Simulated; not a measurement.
Born–Oppenheimer molecular dynamics of CH3Cl + H3N (9 atoms, charge 0, multiplicity 1). It starts from a relaxed structure.

All numbers below come from an electronic-structure code, RKS PBE-D4/cc-pVDZ.

- ensemble: NVE (velocity Verlet)
- time step: 0.5 fs
- steps asked: 150
- starting velocities drawn for: 100 K
- masses: H 2.014 u
- seed: 623540

Frames 5 fs apart, positions in Å, forces in eV/Å.

Velocities at 15.0 fs (Å/ps):

```
N 0.44 1.12 -1.68
H 0.77 1.39 -3.88
H 7.57 -5.51 7.44
H -3.96 -7.72 0.32
C 1.56 -1.19 0.98
Cl -0.38 0.21 -0.49
H -0.73 8.76 0.01
H 0.14 1.94 -0.01
H -9.46 -3.18 10.59
```

```xyz
9
Properties=species:S:1:pos:R:3:forces:R:3 time_fs=15.0 energy_less_start_eV=0.029 T=69
N 0.201 -0.018 -1.710 -0.24 -0.08 1.07
H 0.687 -0.749 -1.159 -0.05 0.12 -0.21
H -0.409 -0.511 -2.357 -0.23 -0.28 -0.38
H 0.909 0.446 -2.264 0.51 0.23 -0.44
C -0.383 0.313 1.528 0.09 -0.50 -0.07
Cl 0.665 -1.189 1.622 -0.24 0.29 0.10
H -0.448 0.532 0.450 -0.05 0.16 -0.21
H 0.115 1.115 2.089 0.12 0.12 0.12
H -1.375 0.083 1.960 0.08 -0.07 0.03
9
Properties=species:S:1:pos:R:3:forces:R:3 time_fs=20.0 energy_less_start_eV=0.031 T=66
N 0.200 -0.013 -1.708 -0.19 0.19 0.00
H 0.694 -0.740 -1.182 0.26 -0.19 0.24
H -0.393 -0.557 -2.351 -0.01 0.10 -0.15
H 0.926 0.426 -2.295 -0.07 -0.08 -0.05
C -0.379 0.303 1.533 -0.55 0.11 0.04
Cl 0.663 -1.187 1.620 -0.15 0.22 0.03
H -0.455 0.578 0.449 -0.06 -0.21 0.33
H 0.120 1.125 2.094 -0.06 -0.27 -0.02
H -1.388 0.071 1.999 0.83 0.14 -0.42
9
Properties=species:S:1:pos:R:3:forces:R:3 time_fs=25.0 energy_less_start_eV=0.043 T=53
N 0.198 -0.006 -1.705 0.36 -0.45 -0.70
H 0.722 -0.743 -1.185 -0.11 0.27 -0.03
H -0.379 -0.593 -2.362 0.31 0.48 0.34
H 0.939 0.401 -2.333 -0.57 -0.27 0.42
C -0.381 0.295 1.538 0.90 0.54 -0.28
Cl 0.659 -1.183 1.618 -0.05 0.07 -0.04
H -0.470 0.603 0.477 -0.06 -0.25 -0.05
H 0.122 1.108 2.099 0.02 -0.15 0.06
H -1.330 0.068 2.001 -0.79 -0.23 0.28
9
Properties=species:S:1:pos:R:3:forces:R:3 time_fs=30.0 energy_less_start_eV=0.048 T=47
N 0.199 -0.006 -1.710 0.09 -0.30 0.77
H 0.741 -0.721 -1.185 -0.15 0.12 0.12
H -0.342 -0.586 -2.347 -0.63 -0.40 -0.36
H 0.905 0.356 -2.339 0.67 0.60 -0.49
C -0.372 0.295 1.540 -0.27 -0.19 0.40
Cl 0.655 -1.179 1.616 0.12 -0.12 -0.10
H -0.491 0.600 0.496 -0.01 -0.07 -0.49
H 0.129 1.078 2.114 0.22 0.32 0.24
H -1.335 0.045 2.021 -0.05 0.04 -0.09
9
Properties=species:S:1:pos:R:3:forces:R:3 time_fs=35.0 energy_less_start_eV=0.048 T=47
N 0.203 -0.011 -1.709 0.08 0.23 -1.06
H 0.748 -0.690 -1.170 0.16 -0.36 0.30
H -0.359 -0.608 -2.355 0.06 0.13 0.37
H 0.920 0.363 -2.377 -0.33 0.01 0.43
C -0.366 0.295 1.548 -0.82 0.22 0.25
Cl 0.652 -1.176 1.613 0.26 -0.32 -0.11
H -0.512 0.585 0.474 0.20 -0.11 0.40
H 0.154 1.076 2.149 -0.21 -0.09 -0.26
H -1.351 0.027 2.034 0.60 0.29 -0.34
9
Properties=species:S:1:pos:R:3:forces:R:3 time_fs=40.0 energy_less_start_eV=0.038 T=58
N 0.209 -0.013 -1.720 0.28 -0.40 0.00
H 0.761 -0.686 -1.131 -0.36 0.35 -0.41
H -0.376 -0.622 -2.330 0.21 0.14 0.27
H 0.911 0.379 -2.378 -0.16 -0.08 0.21
C -0.373 0.298 1.560 0.55 0.32 -0.32
Cl 0.650 -1.175 1.609 0.25 -0.36 -0.05
H -0.512 0.561 0.488 0.17 0.12 0.18
H 0.159 1.069 2.158 -0.22 0.00 -0.27
H -1.317 0.036 2.018 -0.72 -0.09 0.38
9
Properties=species:S:1:pos:R:3:forces:R:3 time_fs=45.0 energy_less_start_eV=0.046 T=50
N 0.218 -0.021 -1.731 -0.41 0.34 0.93
H 0.746 -0.655 -1.126 0.24 -0.20 0.17
H -0.378 -0.628 -2.281 -0.34 -0.36 -0.49
H 0.891 0.391 -2.363 0.49 0.23 -0.54
C -0.374 0.305 1.569 -0.36 -0.68 0.23
Cl 0.651 -1.177 1.605 0.17 -0.24 0.04
H -0.493 0.551 0.515 -0.04 0.32 -0.58
H 0.144 1.069 2.142 0.21 0.50 0.24
H -1.343 0.043 2.034 0.03 0.09 0.01
9
Properties=species:S:1:pos:R:3:forces:R:3 time_fs=50.0 energy_less_start_eV=0.052 T=43
N 0.221 -0.023 -1.731 -0.25 0.30 -0.38
H 0.752 -0.642 -1.108 0.25 -0.15 0.02
H -0.402 -0.660 -2.274 0.49 0.39 0.08
H 0.907 0.415 -2.390 -0.51 -0.53 0.35
C -0.380 0.302 1.579 -0.33 0.26 -0.19
Cl 0.652 -1.180 1.602 0.05 -0.07 0.11
H -0.477 0.573 0.496 -0.09 -0.03 0.40
H 0.143 1.112 2.143 -0.17 -0.31 -0.13
H -1.371 0.058 2.053 0.56 0.14 -0.28
9
Properties=species:S:1:pos:R:3:forces:R:3 time_fs=55.0 energy_less_start_eV=0.047 T=48
N 0.221 -0.022 -1.732 0.07 -0.31 1.01
H 0.782 -0.641 -1.093 -0.35 0.41 -0.59
H -0.382 -0.660 -2.267 0.07 -0.06 -0.12
H 0.883 0.391 -2.392 0.20 -0.03 -0.23
C -0.390 0.304 1.586 0.86 0.61 -0.64
Cl 0.654 -1.183 1.599 -0.13 0.15 0.15
H -0.472 0.594 0.510 -0.16 -0.14 0.26
H 0.128 1.127 2.135 -0.08 -0.39 -0.03
H -1.350 0.086 2.047 -0.47 -0.24 0.19
9
Properties=species:S:1:pos:R:3:forces:R:3 time_fs=60.0 energy_less_start_eV=0.054 T=41
N 0.220 -0.022 -1.721 -0.44 0.78 -0.28
H 0.788 -0.611 -1.127 0.49 -0.62 0.52
H -0.353 -0.665 -2.272 -0.24 -0.31 -0.09
H 0.874 0.359 -2.413 0.18 0.16 -0.08
C -0.387 0.314 1.583 -0.18 -0.68 0.22
Cl 0.654 -1.186 1.597 -0.23 0.33 0.11
H -0.485 0.603 0.543 -0.17 0.08 -0.80
H 0.110 1.107 2.129 0.48 0.39 0.49
H -1.365 0.091 2.055 0.12 -0.13 -0.09
9
Properties=species:S:1:pos:R:3:forces:R:3 time_fs=65.0 energy_less_start_eV=0.044 T=51
N 0.213 -0.014 -1.712 0.42 -0.43 -0.63
H 0.828 -0.629 -1.126 -0.35 0.21 -0.26
H -0.344 -0.698 -2.281 0.22 0.28 0.47
H 0.881 0.343 -2.440 -0.32 -0.04 0.48
C -0.386 0.315 1.582 -0.12 0.18 -0.12
Cl 0.654 -1.186 1.596 -0.23 0.31 0.04
H -0.515 0.614 0.509 0.12 -0.16 0.38
H 0.135 1.113 2.167 -0.12 -0.33 -0.21
H -1.371 0.080 2.055 0.39 -0.03 -0.16
9
Properties=species:S:1:pos:R:3:forces:R:3 time_fs=70.0 energy_less_start_eV=0.046 T=50
N 0.213 -0.011 -1.712 0.35 -0.55 0.53
H 0.838 -0.632 -1.142 -0.34 0.34 -0.09
H -0.319 -0.709 -2.248 -0.34 -0.15 -0.08
H 0.863 0.329 -2.425 0.29 0.38 -0.29
C -0.386 0.319 1.579 0.53 0.19 -0.31
Cl 0.651 -1.184 1.595 -0.17 0.22 -0.03
H -0.532 0.611 0.505 0.25 -0.07 0.42
H 0.151 1.090 2.186 -0.25 -0.24 -0.36
H -1.343 0.064 2.042 -0.32 -0.11 0.22
```

Of the whole run (75 fs, mean temperature of the second half 47 K): The conserved energy stayed within 0.06 meV per atom of its start (net change 0.051 meV per atom), so the integration is sound. The temperature averaged 0.47 of the 100 K drawn at the start: a run that starts near a minimum puts about half its kinetic energy into the potential. A run of 0.075 ps of so small a system gives no equilibrium averages.

Time of the run: 100 s on 1 thread of Intel(R) Xeon(R) 6975P-C (Granite Rapids), with other jobs on the host, peak memory 0.12 GiB.
